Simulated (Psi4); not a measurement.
# C3H7F (1-fluoropropane) at TPSS/6-31G(d) (spherical functions)

What is the vertical ionisation energy of C3H7F (1-fluoropropane) at TPSS/6-31G* (spherical functions)? 

Program for the calculation: Psi4 1.11.

6 further runs of the same task are left out: 5 that didn't finish, 1 set aside as unsound or not needed. Runs told in other sessions of the task aren't counted.

## (1) The molecule

C3H7F has 11 atoms, charge 0, and is taken as a singlet. SMILES: `CCCF`. Geometry: relaxed at PBE0-D4/def2-TZVP. This is one conformer, not always the lowest.

Bond lengths: C1–C2 1.519 Å, C2–C3 1.507 Å, C3–F4 1.387 Å, C1–H5 1.091 Å, C1–H6 1.092 Å, C1–H7 1.094 Å, C2–H8 1.095 Å, C2–H9 1.096 Å, C3–H10 1.096 Å, C3–H11 1.094 Å. Some angles: C1–C2–C3 113.2°, C2–C3–F4 110.4°, C1–C2–H8 110.4°, C1–C2–H9 110.4°, C3–C2–H8 108.6°, C3–C2–H9 107.4°, C2–C1–H5 110.9°, C2–C1–H6 111.2°, C2–C1–H7 111.1°, C2–C3–H10 111.3°.

## (2) Energy and gradient at TPSS/6-31G(d) (spherical functions)

c3h7f.xyz reads:

```xyz
11
C3H7F
C     -0.289630     1.245420    -0.153930
C      0.471690    -0.044890    -0.403110
C      0.008430    -1.183980     0.468130
F     -1.317730    -1.489300     0.199580
H     -1.357130     1.107780    -0.334920
H      0.062640     2.044560    -0.809030
H     -0.166470     1.581680     0.879430
H      0.378320    -0.346810    -1.451230
H      1.541500     0.099250    -0.213770
H      0.073180    -0.923890     1.530510
H      0.595200    -2.089830     0.288350
```

c3h7f.py reads:

```python
import psi4

psi4.set_memory(2200000000)
psi4.set_num_threads(1)
psi4.core.set_output_file('c3h7f.out', False)

with open('c3h7f.xyz') as f:
    atoms = ''.join(f.readlines()[2:])
m = psi4.geometry('0 1\n' + atoms + 'symmetry c1\nno_reorient\nno_com')

psi4.set_options({
    'basis': '6-31G*',
    'puream': True,
    'e_convergence': 1e-09,
    'd_convergence': 1e-08,
    'scf_type': 'pk',
    'dft_radial_points': 99,
    'dft_spherical_points': 590,
})

energy_value = psi4.gradient('TPSS', molecule=m)
print('gradient / Eh bohr^-1')
print(energy_value.np.round(6))
```

Command:

```sh
$ python c3h7f.py
```

c3h7f.out:

```text
[...]
  Running in c1 symmetry.
[...]
  Nuclear repulsion =  130.744369235261189
[...]
  Multiplicity = 1
[...]
  Nalpha       = 17
  Nbeta        = 17
[...]
    Number of basis functions: 70
[...]
   @RKS iter   1:  -218.07628125494708   -2.45449e-01   1.09890e-02 DIIS/ADIIS
[...]
   @RKS iter  11:  -218.39193247087064   -1.64846e-11   9.24582e-09 DIIS
[...]
    Orbital Energies [Eh]
    ---------------------
    Doubly Occupied:
       1A    -24.382892     2A    -10.055693     3A     -9.993167
       4A     -9.982209     5A     -1.089533     6A     -0.728266
       7A     -0.629319     8A     -0.542746     9A     -0.440762
      10A     -0.435167    11A     -0.401210    12A     -0.380911
      13A     -0.337184    14A     -0.323981    15A     -0.308483
      16A     -0.269107    17A     -0.267260
[...]
  @RKS Final Energy:  -218.39193247087064
   => Energetics <=
    Nuclear Repulsion Energy =            130.7443692352611890
    One-Electron Energy =                -556.9443689512811488
    Two-Electron Energy =                 237.2686109114993656
    DFT Exchange-Correlation Energy =     -29.4605436663500129
    Empirical Dispersion Energy =           0.0000000000000000
    VV10 Nonlocal Energy =                  0.0000000000000000
    Total Energy =                       -218.3919324708706426
[...]
 Multipole Moments:
 ------------------------------------------------------------------------------------
     Multipole            Electronic (a.u.)      Nuclear  (a.u.)        Total (a.u.)
 ------------------------------------------------------------------------------------
 L = 1.  Multiply by 2.5417464519 to convert [e a0] to [Debye]
 Dipole X            :         18.7051514          -18.1213208            0.5838306
 Dipole Y            :         22.5557070          -22.3585970            0.1971100
 Dipole Z            :         -2.1246963            2.1771535            0.0524572
 Magnitude           :                                                    0.6184354
[...]
  -Total Gradient:
     Atom            X                  Y                   Z
    ------   -----------------  -----------------  -----------------
       1        0.002826820014    -0.004886318412    -0.000212750682
       2       -0.005218663278     0.000178770498     0.003700148926
       3       -0.004525808017     0.004404663019    -0.005474053286
       4        0.013546224652     0.001836929129     0.003315391396
       5        0.003834838000     0.001184266491     0.000538346979
       6       -0.001356384902    -0.003192704148     0.002474755564
       7       -0.000450102883    -0.001319866726    -0.003926668682
       8        0.000469379478     0.000924559399     0.003594319730
       9       -0.003978232360    -0.001190640876    -0.000342631480
      10       -0.001803425590    -0.000945751179    -0.003834849572
      11       -0.003323493865     0.003019960145     0.000166396928
[...]
```

Standard output:

```text
gradient / Eh bohr^-1
[[ 0.002827 -0.004886 -0.000213]
 [-0.005219  0.000179  0.0037  ]
 [-0.004526  0.004405 -0.005474]
 [ 0.013546  0.001837  0.003315]
 [ 0.003835  0.001184  0.000538]
 [-0.001356 -0.003193  0.002475]
 [-0.00045  -0.00132  -0.003927]
 [ 0.000469  0.000925  0.003594]
 [-0.003978 -0.001191 -0.000343]
 [-0.001803 -0.000946 -0.003835]
 [-0.003323  0.00302   0.000166]]
```

It took 55 s on 1 thread of AMD EPYC 7R43 (Zen 3), shared host; peak memory 1.6 GiB.

## (3) The doublet cation

c3h7f.inp reads:

```
memory 2200 MB

molecule m {
  1 2
  C     -0.289630     1.245420    -0.153930
  C      0.471690    -0.044890    -0.403110
  C      0.008430    -1.183980     0.468130
  F     -1.317730    -1.489300     0.199580
  H     -1.357130     1.107780    -0.334920
  H      0.062640     2.044560    -0.809030
  H     -0.166470     1.581680     0.879430
  H      0.378320    -0.346810    -1.451230
  H      1.541500     0.099250    -0.213770
  H      0.073180    -0.923890     1.530510
  H      0.595200    -2.089830     0.288350
  symmetry c1
}

set globals {
  reference            uks
  puream               true
  e_convergence        1e-09
  d_convergence        1e-08
  scf_type             pk
  dft_radial_points    99
  dft_spherical_points 590
  maxiter              100
}

gradient('tpss/6-31G*')
```

Command:

```sh
$ psi4 -i c3h7f.inp -o c3h7f.out -n 1
```

c3h7f.out:

```text
[...]
  Running in c1 symmetry.
[...]
  Nuclear repulsion =  130.744369235261161
[...]
  Multiplicity = 2
[...]
  Nalpha       = 17
  Nbeta        = 16
[...]
    Number of basis functions: 70
[...]
   @UKS iter   1:  -217.62631746919109    2.04515e-01   1.15212e-02 DIIS/ADIIS
[...]
   @UKS iter  25:  -217.99084786979151   -1.27898e-12   2.49658e-09 DIIS
[...]
   @S^2 Observed:                7.514802986E-01
[...]
  @UKS Final Energy:  -217.99084786979151
   => Energetics <=
    Nuclear Repulsion Energy =            130.7443692352611606
    One-Electron Energy =                -547.7763249136361310
    Two-Electron Energy =                 228.1035874616484591
    DFT Exchange-Correlation Energy =     -29.0624796530649903
    Empirical Dispersion Energy =           0.0000000000000000
    VV10 Nonlocal Energy =                  0.0000000000000000
    Total Energy =                       -217.9908478697915086
  UHF NO Occupations:
  HONO-2 :   15  A 1.9998175
  HONO-1 :   16  A 1.9997619
[...]
 Multipole Moments:
 ------------------------------------------------------------------------------------
     Multipole            Electronic (a.u.)      Nuclear  (a.u.)        Total (a.u.)
 ------------------------------------------------------------------------------------
 L = 1.  Multiply by 2.5417464519 to convert [e a0] to [Debye]
 Dipole X            :         -3.2547300            4.2568865            1.0021564
 Dipole Y            :         -4.6738991            5.1952610            0.5213619
 Dipole Z            :          0.5890764           -0.5286460            0.0604304
 Magnitude           :                                                    1.1312770
[...]
  -Total Gradient:
     Atom            X                  Y                   Z
    ------   -----------------  -----------------  -----------------
       1        0.009995670322     0.037677308314    -0.012110800293
       2       -0.012218946877    -0.076687097779     0.026558102850
       3        0.018769013048     0.072927386880    -0.021274213874
       4       -0.011485991227    -0.006681083943    -0.001932499940
       5        0.003512469485    -0.003633078787     0.007868393979
       6       -0.007491789934    -0.015830619000     0.008487030207
       7       -0.008039936019    -0.010888878241    -0.003544703579
       8        0.009421478580     0.013270863031     0.003823574625
       9       -0.003217784285     0.005562161931    -0.011299762157
      10        0.001676303340    -0.015646794624    -0.004024328642
      11       -0.000900400767    -0.000057917114     0.007449324508
[...]
```

Wall time 2.9 min (1 thread of AMD EPYC 7R43 (Zen 3), shared host); peak memory 1.6 GiB.

## (4) What came out

At TPSS/6-31G* (spherical functions):

| quantity | value |
| --- | --- |
| singlet C3H7F: total energy | -218.39193 Eh |
| singlet C3H7F: dipole moment | 1.57 D |
| singlet C3H7F: HOMO energy | -7.27 eV |
| singlet C3H7F: LUMO energy | 2.27 eV |
| singlet C3H7F: HOMO–LUMO gap | 9.55 eV |
| singlet C3H7F: largest force on an atom | 0.723 eV/Å |
| doublet cation: total energy | -217.99085 Eh |
| doublet cation: HOMO energy (highest over α and β) | -14.62 eV |
| doublet cation: LUMO energy (lowest over α and β) | -14.36 eV |
| doublet cation: ⟨S²⟩ | 0.751 |
| doublet cation: largest force on an atom | 4.220 eV/Å |
| vertical ionisation energy (to the doublet cation) | 10.914 eV |

What this shows: Removing an electron at fixed nuclei costs 10.91 eV (252 kcal/mol). The largest force (singlet C3H7F) is 0.72 eV/Å: the shape isn't a stationary point for this species at this level. −ε(HOMO) before ionisation, 7.27 eV, is 3.64 eV below this ionisation energy.
